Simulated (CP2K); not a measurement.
# HNO3 (nitric acid) at BLYP-D3(BJ)/DZVP-MOLOPT-SR-GTH (core potential)

Aim: the energy change on altering one bond length of HNO3 (nitric acid) at BLYP-D3(BJ)/DZVP-MOLOPT-SR-GTH (core potential), from 2 runs. 

Program for the calculation: CP2K 2026.2.

2 further runs of the same task are left out: 1 that didn't finish, 1 set aside as unsound or not needed.

### Step 1. The system as given

HNO3 has 5 atoms, charge 0, and is taken as a singlet. SMILES: `O=[N+]([O-])O`. Geometry: relaxed at PBE0-D4/def2-TZVP. This is one conformer, not always the lowest.

Bond lengths: O1–N2 1.186 Å, N2–O3 1.201 Å, N2–O4 1.385 Å, O4–H5 0.970 Å. Angles: O1–N2–O3 130.2°, O1–N2–O4 114.2°, O3–N2–O4 115.7°, N2–O4–H5 103.1°.

### Step 2. A single-point energy at BLYP-D3(BJ)/DZVP-MOLOPT-SR-GTH (core potential)

Input file molecule.xyz:

```xyz
5

O      1.317870    -0.315800     0.746500
N      0.253090    -0.279730     0.226190
O     -0.596440    -1.123960     0.141450
O     -0.044080     0.932950    -0.373960
H     -0.930440     0.786540    -0.740170
```

Input file molecule.inp:

```
&GLOBAL
  PROJECT molecule
  RUN_TYPE ENERGY
  PRINT_LEVEL MEDIUM
&END GLOBAL
&FORCE_EVAL
  METHOD Quickstep
  &DFT
    BASIS_SET_FILE_NAME BASIS_MOLOPT
    POTENTIAL_FILE_NAME GTH_POTENTIALS
    CHARGE 0
    MULTIPLICITY 1
    &QS
      METHOD GPW
      EPS_DEFAULT 1.0E-10
    &END QS
    &MGRID
      CUTOFF 400
      REL_CUTOFF 50
      NGRIDS 4
    &END MGRID
    # no periodic images
    &POISSON
      PERIODIC NONE
      POISSON_SOLVER MULTIPOLE
    &END POISSON
    # SCF settings
    &SCF
      SCF_GUESS ATOMIC
      EPS_SCF 1.0E-06
      MAX_SCF 40
      &OT ON
        MINIMIZER DIIS
        PRECONDITIONER FULL_ALL
      &END OT
      &OUTER_SCF
        EPS_SCF 1.0E-06
        MAX_SCF 10
      &END OUTER_SCF
    &END SCF
    &XC
      &XC_FUNCTIONAL BLYP
      &END XC_FUNCTIONAL
      &VDW_POTENTIAL
        POTENTIAL_TYPE PAIR_POTENTIAL
        &PAIR_POTENTIAL
          TYPE DFTD3(BJ)
          PARAMETER_FILE_NAME dftd3.dat
          REFERENCE_FUNCTIONAL BLYP
          R_CUTOFF 15
        &END PAIR_POTENTIAL
      &END VDW_POTENTIAL
    &END XC
    &PRINT
      &MOMENTS
        PERIODIC F
        REFERENCE COM
        MAX_MOMENT 1
      &END MOMENTS
      &MO_CUBES
        NLUMO 3
        NHOMO -1
        WRITE_CUBE F
      &END MO_CUBES
      &HIRSHFELD OFF
      &END HIRSHFELD
    &END PRINT
  &END DFT
  # structure
  &SUBSYS
    &CELL
      ABC [angstrom] 9.2 9.1 8.5
      PERIODIC NONE
    &END CELL
    &TOPOLOGY
      COORD_FILE_NAME molecule.xyz
      COORD_FILE_FORMAT XYZ
      &CENTER_COORDINATES
      &END CENTER_COORDINATES
    &END TOPOLOGY
    &KIND O
      BASIS_SET DZVP-MOLOPT-SR-GTH-q6
      POTENTIAL GTH-BLYP-q6
    &END KIND
    &KIND N
      BASIS_SET DZVP-MOLOPT-SR-GTH-q5
      POTENTIAL GTH-BLYP-q5
    &END KIND
    &KIND H
      BASIS_SET DZVP-MOLOPT-SR-GTH-q1
      POTENTIAL GTH-BLYP-q1
    &END KIND
  &END SUBSYS
&END FORCE_EVAL
```

On the command line:

```sh
$ OMP_NUM_THREADS=1 cp2k.psmp -i molecule.inp > molecule.out 2>&1
```

The program printed:

```text
CP2K| version string:                                       CP2K version 2026.2
[...]
 GLOBAL| Method name                                                        CP2K
[...]
 GLOBAL| Run type                                                         ENERGY
[...]
 DFT| Spin restricted Kohn-Sham (RKS) calculation                            RKS
 DFT| Multiplicity                                                             1
[...]
 DFT| Charge                                                                   0
[...]
 FUNCTIONAL| BECKE88:
 FUNCTIONAL| LYP:
[...]
 QS| Method:                                                                 GPW
[...]
 QS| Density cutoff [a.u.]:                                                200.0
[...]
 QS| Relative density cutoff [a.u.]:                                        25.0
[...]
                             - Atoms:                                          5
[...]
                             - Spherical basis functions:                     57
[...]
 Number of electrons:                                                         24
[...]
     1 OT DIIS     0.15E+00    0.6     0.23067069       -55.6520425073 -5.57E+01
[...]
     1 OT DIIS     0.15E+00    1.2     0.00000098       -58.4344931744 -5.20E-11
  *** SCF run converged in     1 steps ***
[...]
  Overlap energy of the core charge distribution:               0.00000006108386
  Self energy of the core charge distribution:               -151.50088323507728
  Core Hamiltonian energy:                                     43.49985064582971
  Hartree energy:                                              62.85273897816916
  Exchange-correlation energy:                                -13.28186128443210
  Dispersion energy:                                           -0.00433833995803
  Total energy:                                               -58.43449317438470
[...]
                     Mulliken Population Analysis
 #  Atom  Element  Kind  Atomic population                           Net charge
       1     O        1          6.039899                             -0.039899
       2     N        2          4.882026                              0.117974
       3     O        1          6.106502                             -0.106502
       4     O        1          6.146938                             -0.146938
       5     H        3          0.824635                              0.175365
 # Total charge                             24.000000                  0.000000
[...]
  Dipole moment [Debye]
    X= -0.1619189E+01 Y=  0.1036268E+01 Z= -0.1163762E+01  Total=      2.2472133
[...]
 HOMO - LUMO gap [eV] :    4.685700
 ENERGY| Total FORCE_EVAL ( QS ) energy [hartree]            -58.434493174384698
[...]
```

It took 26 s on 1 thread of Arm Neoverse V2, shared host; peak memory 0.68 GiB.

### Step 3. The distorted shape at the same level

Input file molecule.xyz:

```xyz
5

O      1.997491     0.359581     0.814292
N      0.932711     0.395651     0.293982
O     -0.596440    -1.123960     0.141450
O      0.635541     1.608331    -0.306168
H     -0.250819     1.461921    -0.672378
```

Input file job.inp:

```
&force_eval
  method QS
  &dft
    basis_set_file_name BASIS_MOLOPT
    potential_file_name GTH_POTENTIALS
    &qs
      method GPW
      eps_default 1.0E-10
    &end qs
    &mgrid
      cutoff 400
      rel_cutoff 50
      ngrids 4
    &end mgrid
    &poisson
      periodic NONE
      poisson_solver MULTIPOLE
    &end poisson
    &scf
      scf_guess ATOMIC
      eps_scf 1.0E-06
      max_scf 40
      &ot
        minimizer DIIS
        preconditioner FULL_ALL
      &end ot
      &outer_scf
        eps_scf 1.0E-06
        max_scf 10
      &end outer_scf
    &end scf
    &xc
      &xc_functional BLYP
      &end xc_functional
      &vdw_potential
        potential_type PAIR_POTENTIAL
        &pair_potential
          type DFTD3(BJ)
          parameter_file_name dftd3.dat
          reference_functional BLYP
          r_cutoff 15
        &end pair_potential
      &end vdw_potential
    &end xc
    &print
      &moments
        periodic F
        reference COM
        max_moment 1
      &end moments
      &mo_cubes
        nlumo 3
        nhomo -1
        write_cube F
      &end mo_cubes
      &hirshfeld OFF
      &end hirshfeld
    &end print
  &end dft
  &subsys
    &cell
      abc 9.6 9.7 8.5
      periodic NONE
    &end cell
    &topology
      coord_file_name molecule.xyz
      coord_file_format XYZ
      &center_coordinates
      &end center_coordinates
    &end topology
    &kind O
      basis_set DZVP-MOLOPT-SR-GTH-q6
      potential GTH-BLYP-q6
    &end kind
    &kind N
      basis_set DZVP-MOLOPT-SR-GTH-q5
      potential GTH-BLYP-q5
    &end kind
    &kind H
      basis_set DZVP-MOLOPT-SR-GTH-q1
      potential GTH-BLYP-q1
    &end kind
  &end subsys
&end force_eval

&global
  project_name job
  run_type ENERGY
  print_level MEDIUM
&end global
```

On the command line:

```sh
$ OMP_NUM_THREADS=1 cp2k.psmp -i job.inp -o job.out
```

The program printed:

```text
CP2K| version string:                                       CP2K version 2026.2
[...]
 GLOBAL| Method name                                                        CP2K
[...]
 GLOBAL| Run type                                                         ENERGY
[...]
 DFT| Spin restricted Kohn-Sham (RKS) calculation                            RKS
 DFT| Multiplicity                                                             1
[...]
 DFT| Charge                                                                   0
[...]
 FUNCTIONAL| BECKE88:
 FUNCTIONAL| LYP:
[...]
 QS| Method:                                                                 GPW
[...]
 QS| Density cutoff [a.u.]:                                                200.0
[...]
 QS| Relative density cutoff [a.u.]:                                        25.0
[...]
                             - Atoms:                                          5
[...]
                             - Spherical basis functions:                     57
[...]
 Number of electrons:                                                         24
[...]
     1 OT DIIS     0.15E+00    0.5     0.26077611       -55.8810603129 -5.59E+01
[...]
    11 OT DIIS     0.15E+00    0.6     0.00000100       -58.2906258712 -2.37E-10
  *** SCF run converged in    11 steps ***
[...]
  Overlap energy of the core charge distribution:               0.00000004518048
  Self energy of the core charge distribution:               -151.50088323507728
  Core Hamiltonian energy:                                     42.55870034521699
  Hartree energy:                                              63.65622942034206
  Exchange-correlation energy:                                -13.00038223651793
  Dispersion energy:                                           -0.00429021029594
  Total energy:                                               -58.29062587115163
[...]
                     Mulliken Population Analysis
 #  Atom  Element  Kind  Atomic population                           Net charge
       1     O        1          5.920471                              0.079529
       2     N        2          4.922627                              0.077373
       3     O        1          6.295935                             -0.295935
       4     O        1          6.061106                             -0.061106
       5     H        3          0.799861                              0.200139
 # Total charge                             24.000000                  0.000000
[...]
  Dipole moment [Debye]
    X=  0.2389529E+00 Y=  0.2797609E+01 Z= -0.9488404E+00  Total=      2.9637839
[...]
 HOMO - LUMO gap [eV] :    0.374949
 ENERGY| Total FORCE_EVAL ( QS ) energy [hartree]            -58.290625871151626
[...]
```

It took 31 s on 1 thread of Arm Neoverse V2, shared host; peak memory 0.69 GiB.

### Step 4. Summary of results

Level: BLYP-D3(BJ)/DZVP-MOLOPT-SR-GTH (core potential).

| quantity | value |
| --- | --- |
| first shape: total energy | -58.43449 Eh |
| first shape: dipole moment | 2.25 D |
| first shape: HOMO energy | -7.50 eV |
| first shape: LUMO energy | -2.82 eV |
| first shape: HOMO–LUMO gap | 4.69 eV |
| first shape: dispersion energy | -11.39 kJ/mol |
| distorted shape: total energy | -58.29063 Eh |
| distorted shape: dipole moment | 2.96 D |
| distorted shape: HOMO energy | -6.09 eV |
| distorted shape: LUMO energy | -5.72 eV |
| distorted shape: HOMO–LUMO gap | 0.37 eV |
| distorted shape: dispersion energy | -11.26 kJ/mol |
| energy change with the N2–O3 bond stretched from 1.201 to 2.161 Å | 3.915 eV |

One bond (distorted shape) is far stretched, which a spin-restricted single reference describes badly; a broken-symmetry solution may lie lower. With the N2–O3 bond stretched from 1.201 to 2.161 Å the energy rises by 3.91 eV (378 kJ/mol). The first shape isn't relaxed at this level, so the change isn't measured from a minimum. A restricted reference can't describe the breaking bond well at this length.
